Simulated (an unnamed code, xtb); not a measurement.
PBE against CCSD(T) for formaldehyde, multiplicity 1. Each level is taken at its own relaxed geometries (xtb for GFN2-xTB; the unnamed code for the rest; where no basis is named, def2-TZVP; correlated levels with the program's default frozen cores; DFT functionals carry a dispersion term only where D3 is named; B3LYP without a tag has the VWN-RPA local term).

The structure compared is the lowest at CCSD(T) among those that both levels reach and that pass the checks made (modes over 15 cm⁻¹, clear bonding, no singlet with degenerate open orbitals and, where defined, T1 under 0.022 for singlets or 0.03 for open shells and <S²> within 0.1 of the pure value). Its geometry at CCSD(T):

```xyz
4

C     -0.0105     0.0023    -0.0001
O      1.1727    -0.2479     0.0054
H     -0.7753    -0.7962    -0.0109
H     -0.3868     1.0420     0.0055
```
Charge 0, spin multiplicity 1.

```json
[
 {"quantity": "mean C–H bond (Å)", "GFN2-xTB": "1.103", "B3LYP/6-31G*": "1.110", "HF": "1.094", "LDA/6-31G*": "1.126", "PBE": "___", "CAM-B3LYP": "1.106", "MP2": "1.103", "CCSD(T)": "1.106"},
 {"quantity": "mean O–C bond (Å)", "GFN2-xTB": "1.192", "B3LYP/6-31G*": "1.206", "HF": "1.177", "LDA/6-31G*": "1.206", "PBE": "___", "CAM-B3LYP": "1.195", "MP2": "1.211", "CCSD(T)": "1.209"},
 {"quantity": "highest mode (cm⁻¹)", "GFN2-xTB": "2838", "B3LYP/6-31G*": "2967", "HF": "3155", "LDA/6-31G*": "2840", "PBE": "___", "CAM-B3LYP": "2981", "MP2": "3040", "CCSD(T)": "2993"},
 {"quantity": "harmonic zero-point energy (kcal/mol)", "GFN2-xTB": "16.03", "B3LYP/6-31G*": "16.83", "HF": "18.01", "LDA/6-31G*": "16.23", "PBE": "___", "CAM-B3LYP": "16.85", "MP2": "16.86", "CCSD(T)": "16.70"}
]
```

Question: Estimate the withheld PBE values from the levels shown.

Answer: 
- mean C–H bond (Å), PBE: 1.119
- mean O–C bond (Å), PBE: 1.208
- highest mode (cm⁻¹), PBE: 2834
- harmonic zero-point energy (kcal/mol), PBE: 16.09

PBE − CCSD(T): mean C–H bond (Å) +0.013; mean O–C bond (Å) -0.001; highest mode (cm⁻¹) -158; harmonic zero-point energy (kcal/mol) -0.62.

The ab initio and DFT runs are restricted. Only some starts were tried; other isomers or loose complexes may lie lower. Modes are matched by rank, not by symmetry. 

CCSD(T) is a level with limits of its own, so these are differences from it and not errors. Differences are taken before rounding.
Bonds are judged by distance (1.2 times the sum of covalent radii, 1.32 for bridging hydrogen, 1.5 where pieces are held stiffly; atoms across a flat four-ring of two O, N, S or halogen bridges, and doubly bridged s-block atoms, are not joined).
